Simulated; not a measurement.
Input file:

```yaml
crystal:
  periodic: [false, false, false]
  atoms:
    - {symbol: B, position_ang: [0.000000, 0.000000, 0.000000]}
    - {symbol: Al, position_ang: [0.000000, 0.000000, 2.517000]}
basis:
  gaussian: {orbitals: cc-pVTZ}
magnetization: {spin_polarized: true, initial_magnetization: 2}
hamiltonian: {pseudopotentials: {relativity: none}}
correlation: {method: ccsd_t, electrons: valence}
scf: {omitted_lower_state_checks: [cluster_reference]}
output: {forces: true}
```

```sh
$ dft run in.yaml --threads 1 --pin off --events-out ev --progress --plain --max-ram 2393MiB
```

(1) Roughly how long does this take on 1 thread of Arm Neoverse N1, shared host, and how much host memory?

```
these checks for a lower state are left out or cut short: cluster_reference
401 factors; integrals over basis functions are off by at most 9.2e-4 eV
mean field evaluation 1: about -7249.8125 eV, gradient 4.9e0 eV
mean field evaluation 2: about -7249.8137 eV, gradient 4.9e0 eV
mean field evaluation 4: about -7250.3714 eV, gradient 1.1e0 eV
mean field evaluation 8: about -7250.4788 eV, gradient 1.3e-1 eV
mean field evaluation 16: about -7248.8321 eV, gradient 8.5e0 eV
mean field evaluation 32: about -7250.4801 eV, gradient 3.1e-3 eV
mean field evaluation 64: about -7250.3621 eV, gradient 7.8e-1 eV
mean field evaluation 96: about -7250.4405 eV, gradient 5.5e-1 eV
mean field evaluation 128: about -7250.4738 eV, gradient 1.7e-1 eV
mean field -7250.48009455 eV, -266.4502289229 hartree, gradient 2.6e-6 eV, S^2 2.028817; 14 other end points of the search recorded, 0 dependent functions left out
6 core orbitals not correlated: weight in the atoms' cores, before any rotation towards them, 1.000 or more for the frozen orbitals, at most 0.000 for the correlated occupied ones
reference -7250.48009455 eV, -266.4502289229 hartree; 4, 2 occupied and 54, 56 virtual orbitals, 401 factors
second order -2.65859800 eV of doubles, -0.00000000 eV of singles
cycle   1  -3.17739954 eV  change   -5.2e-1 eV  update   8.5e-2
...
cycle  14  -3.54350821 eV  change    4.1e-6 eV  update   3.5e-6
cycle  15  -3.54350944 eV  change   -1.2e-6 eV  update   1.7e-6
cycle  16  -3.54351044 eV  change   -1.0e-6 eV  update   7.6e-7
cycle  17  -3.54351049 eV  change   -4.8e-8 eV  update   2.6e-7
cycle  18  -3.54351045 eV  change    3.5e-8 eV  update   1.2e-7
cycle  19  -3.54351046 eV  change   -3.3e-9 eV  update   6.0e-8
cycle  20  -3.54351043 eV  change    3.2e-8 eV  update   4.2e-8
cycle  21  -3.54351043 eV  change   -5.6e-9 eV  update   2.8e-8
cycle  22  -3.54351044 eV  change   -1.2e-8 eV  update   2.4e-8
cycle  23  -3.54351044 eV  change    5.0e-9 eV  update   2.0e-8
perturbative correction -0.17734704 eV, -0.0065173834 hartree
the calculation of the forces begins
Total energy: -7254.20095203 eV, -266.5869679130 hartree
Atom 0 at     0.000000     0.000000     0.000000 Å, force     0.000000     0.000000     1.184907 eV/Å
Atom 1 at     0.000000     0.000000     2.517000 Å, force     0.000000     0.000000    -1.184907 eV/Å
Dipole moment:     0.000000    -0.000000     0.383394 e Å
Checks for a lower state left out: cluster_reference
```

Forces (eV/Å):
```
B    0.000  0.000  1.185
Al   0.000  0.000 -1.185
```

## Answers

(1) 26 s wall and 0.24 GiB.
